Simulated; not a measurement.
Results of PBE (plane waves, PAW) for bcc Nb.

A relaxed, unreconstructed slab of the (111) face has 18 atoms, two equal faces of 18.993 Å² each and an energy of -81935.5424 eV. A bulk cell of 3 atoms with the same orientation and in-plane k mesh has -13656.8548 eV. Energies are extrapolated to zero smearing.

Settings: plane-wave cutoff 500 eV, 18×18×1 k mesh (along the axes of the cell as run), Fermi–Dirac smearing 0.1 eV, scalar-relativistic PAW data made under PBE.

Worked out: γ = (E_slab − N E_bulk per atom)/2A = [-81935.5424 − 18 × (-13656.8548/3)]/(2 × 18.993) = 0.1471 eV/Å². With 16.022 J/m² per eV/Å² this is 2.36 J/m², or 2.79 eV per surface cell and face.

The program is a first-principles code.
